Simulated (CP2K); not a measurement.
# UPBE/DZVP-MOLOPT-SR-GTH (core potential) run of N2H3 (hydrazinyl radical)

What is the energy change on altering one bond length of N2H3 (hydrazinyl radical) at UPBE/DZVP-MOLOPT-SR-GTH (core potential)? 

The results are computed with CP2K 2026.2.

## 1. The molecule

N2H3: 5 atoms, total charge 0, spin state doublet. SMILES: `[NH]N`. Geometry: relaxed at PBE0-D4/def2-TZVP. This is one conformer, not always the lowest.

Bond lengths: N1–N2 1.338 Å, N1–H3 1.021 Å, N2–H4 1.008 Å, N2–H5 1.012 Å. Angles: N1–N2–H4 113.9°, N1–N2–H5 120.9°, N2–N1–H3 106.1°, H4–N2–H5 114.6°.

## 2. The energy at UPBE/DZVP-MOLOPT-SR-GTH (core potential)

molecule.xyz reads:

```xyz
5

N     -0.187600    -0.818050     0.454040
N     -0.128660     0.235610    -0.368450
H      0.759840    -0.951450     0.811270
H     -1.030950     0.592300    -0.640030
H      0.587360     0.941580    -0.256830
```

gas.inp reads:

```
&GLOBAL
  PROJECT_NAME gas
  RUN_TYPE ENERGY
  PRINT_LEVEL MEDIUM
&END
&FORCE_EVAL
  METHOD Quickstep
  &DFT
    BASIS_SET_FILE_NAME BASIS_MOLOPT
    POTENTIAL_FILE_NAME GTH_POTENTIALS
    MULTIPLICITY 2
    LSD T
    &QS
      METHOD GPW
      EPS_DEFAULT 1.0E-10
    &END
    &MGRID
      CUTOFF 400
      REL_CUTOFF 50
      NGRIDS 4
    &END
    &POISSON
      PERIODIC NONE
      POISSON_SOLVER MULTIPOLE
    &END
    &SCF
      SCF_GUESS ATOMIC
      EPS_SCF 1.0E-06
      MAX_SCF 40
      &OT
        MINIMIZER DIIS
        PRECONDITIONER FULL_ALL
      &END
      &OUTER_SCF
        EPS_SCF 1.0E-06
        MAX_SCF 5
      &END
    &END
    &XC
      &XC_FUNCTIONAL PBE
      &END
    &END
    &PRINT
      &MOMENTS
        PERIODIC F
        REFERENCE COM
        MAX_MOMENT 1
      &END
      &MO_CUBES
        NLUMO 3
        NHOMO -1
        WRITE_CUBE F
      &END
      &HIRSHFELD OFF
      &END
    &END
  &END
  &SUBSYS
    &CELL
      ABC 8.8 8.9 8.5
      PERIODIC NONE
    &END
    &TOPOLOGY
      COORD_FILE_NAME molecule.xyz
      COORD_FILE_FORMAT XYZ
      &CENTER_COORDINATES
      &END
    &END
    &KIND N
      BASIS_SET DZVP-MOLOPT-SR-GTH-q5
      POTENTIAL GTH-PBE-q5
    &END
    &KIND H
      BASIS_SET DZVP-MOLOPT-SR-GTH-q1
      POTENTIAL GTH-PBE-q1
    &END
  &END
&END
```

Command:

```sh
$ OMP_NUM_THREADS=1 cp2k.psmp -i gas.inp -o gas.out
```

The program printed, cut to the lines that bear on the results:

```text
CP2K| version string:                                       CP2K version 2026.2
[...]
 GLOBAL| Method name                                                        CP2K
[...]
 GLOBAL| Run type                                                         ENERGY
[...]
 DFT| Spin unrestricted (spin-polarized) Kohn-Sham calculation               UKS
 DFT| Multiplicity                                                             2
[...]
 DFT| Charge                                                                   0
[...]
 FUNCTIONAL| PBE:
 QS| Method:                                                                 GPW
[...]
 QS| Density cutoff [a.u.]:                                                200.0
[...]
 QS| Relative density cutoff [a.u.]:                                        25.0
[...]
                             - Atoms:                                          5
[...]
                             - Spherical basis functions:                     41
[...]
 Number of electrons:                                                          7
[...]
     1 OT DIIS     0.15E+00    1.2     0.15952801       -20.4141104110 -2.04E+01
[...]
    21 OT DIIS     0.15E+00    1.3     0.00000097       -21.6029791895 -2.87E-10
  *** SCF run converged in    21 steps ***
[...]
  Overlap energy of the core charge distribution:               0.00000027810698
  Self energy of the core charge distribution:                -53.93265955609896
  Core Hamiltonian energy:                                     16.16609254357655
  Hartree energy:                                              22.29175618134555
  Exchange-correlation energy:                                 -6.12816863646990
  Total energy:                                               -21.60297918953978
[...]
                     Mulliken Population Analysis
 #  Atom  Element  Kind  Atomic population (alpha,beta) Net charge  Spin moment
       1     N        1         3.009983     2.282798    -0.292781     0.727186
       2     N        1         2.650463     2.388984    -0.039447     0.261478
       3     H        2         0.448423     0.449747     0.101830    -0.001323
       4     H        2         0.440607     0.437584     0.121809     0.003023
       5     H        2         0.450524     0.440888     0.108588     0.009636
 # Total charge and spin        7.000000     6.000000     0.000000     1.000000
[...]
  Dipole moment [Debye]
    X=  0.1164619E+01 Y=  0.2342523E+01 Z= -0.4175534E+00  Total=      2.6491699
[...]
 HOMO - LUMO gap [eV] :    4.329828
 ENERGY| Total FORCE_EVAL ( QS ) energy [hartree]            -21.602979189539784
[...]
```

Wall time 30 s (1 thread of Arm Neoverse V1, shared host); peak memory 0.71 GiB.

## 3. The distorted shape, same level

calc.inp reads:

```
&GLOBAL
   PROJECT_NAME calc
   RUN_TYPE ENERGY
   PRINT_LEVEL MEDIUM
&END GLOBAL
&FORCE_EVAL
   METHOD QUICKSTEP
   &DFT
      BASIS_SET_FILE_NAME BASIS_MOLOPT
      POTENTIAL_FILE_NAME GTH_POTENTIALS
      MULTIPLICITY 2
      UKS T
      &QS
         METHOD GPW
         EPS_DEFAULT 1.0E-10
      &END QS
      &MGRID
         CUTOFF 400
         REL_CUTOFF 50
         NGRIDS 4
      &END MGRID
      &POISSON
         PERIODIC NONE
         POISSON_SOLVER MULTIPOLE
      &END POISSON
      &SCF
         SCF_GUESS ATOMIC
         EPS_SCF 1.0E-06
         MAX_SCF 50
         &OT
            MINIMIZER DIIS
            PRECONDITIONER FULL_ALL
         &END OT
         &OUTER_SCF
            EPS_SCF 1.0E-06
            MAX_SCF 5
         &END OUTER_SCF
      &END SCF
      &XC
         &XC_FUNCTIONAL PBE
         &END XC_FUNCTIONAL
      &END XC
      &PRINT
         &MOMENTS
            PERIODIC F
            REFERENCE COM
            MAX_MOMENT 1
         &END MOMENTS
         &MO_CUBES
            NLUMO 3
            NHOMO -1
            WRITE_CUBE F
         &END MO_CUBES
         &HIRSHFELD OFF
         &END HIRSHFELD
      &END PRINT
   &END DFT
   &SUBSYS
      &CELL
         ABC 8.8 9.2 8.7
         PERIODIC NONE
      &END CELL
      &COORD
         N      4.339113     3.628820     4.841806
         N      4.415737     4.998610     3.772544
         H      5.286553     3.495420     5.199036
         H      3.513447     5.355299     3.500964
         H      5.131757     5.704579     3.884164
      &END COORD
      &KIND N
         BASIS_SET DZVP-MOLOPT-SR-GTH-q5
         POTENTIAL GTH-PBE-q5
      &END KIND
      &KIND H
         BASIS_SET DZVP-MOLOPT-SR-GTH-q1
         POTENTIAL GTH-PBE-q1
      &END KIND
   &END SUBSYS
&END FORCE_EVAL
```

Command:

```sh
$ OMP_NUM_THREADS=1 cp2k.psmp calc.inp > calc.out
```

The program printed, cut to the lines that bear on the results:

```text
CP2K| version string:                                       CP2K version 2026.2
[...]
 GLOBAL| Method name                                                        CP2K
[...]
 GLOBAL| Run type                                                         ENERGY
[...]
 DFT| Spin unrestricted (spin-polarized) Kohn-Sham calculation               UKS
 DFT| Multiplicity                                                             2
[...]
 DFT| Charge                                                                   0
[...]
 FUNCTIONAL| PBE:
 QS| Method:                                                                 GPW
[...]
 QS| Density cutoff [a.u.]:                                                200.0
[...]
 QS| Relative density cutoff [a.u.]:                                        25.0
[...]
                             - Atoms:                                          5
[...]
                             - Spherical basis functions:                     41
[...]
 Number of electrons:                                                          7
[...]
     1 OT DIIS     0.15E+00    1.4     0.16758900       -20.3748997549 -2.04E+01
[...]
    28 OT DIIS     0.15E+00    1.6     0.00000080       -21.5484270711 -1.92E-10
  *** SCF run converged in    28 steps ***
[...]
  Overlap energy of the core charge distribution:               0.00000027516504
  Self energy of the core charge distribution:                -53.93265955609896
  Core Hamiltonian energy:                                     15.62705003951521
  Hartree energy:                                              22.71798784843871
  Exchange-correlation energy:                                 -5.96080567812551
  Total energy:                                               -21.54842707110551
[...]
  Dipole moment [Debye]
    X=  0.1133462E+01 Y=  0.1774689E+01 Z=  0.5968607E-01  Total=      2.1066134
[...]
 HOMO - LUMO gap [eV] :    3.047554
 ENERGY| Total FORCE_EVAL ( QS ) energy [hartree]            -21.548427071105507
[...]
```

It took 46 s on 1 thread of Arm Neoverse V1, shared host; peak memory 0.77 GiB.

## 4. What came out

Level: UPBE/DZVP-MOLOPT-SR-GTH (core potential).

| quantity | value |
| --- | --- |
| first shape: total energy | -21.60298 Eh |
| first shape: dipole moment | 2.65 D |
| first shape: HOMO energy (highest over α and β) | -3.83 eV |
| first shape: LUMO energy (lowest over α and β) | -1.84 eV |
| first shape: ⟨S²⟩ | 0.753 |
| distorted shape: total energy | -21.54843 Eh |
| distorted shape: dipole moment | 2.11 D |
| distorted shape: HOMO energy (highest over α and β) | -5.51 eV |
| distorted shape: LUMO energy (lowest over α and β) | -3.41 eV |
| distorted shape: ⟨S²⟩ | 0.754 |
| energy change with the N1–N2 bond stretched from 1.338 to 1.739 Å | 1.484 eV |

In words: With the N1–N2 bond stretched from 1.338 to 1.739 Å the energy rises by 1.48 eV (34 kcal/mol). The first shape isn't relaxed at this level, so the change isn't measured from a minimum.
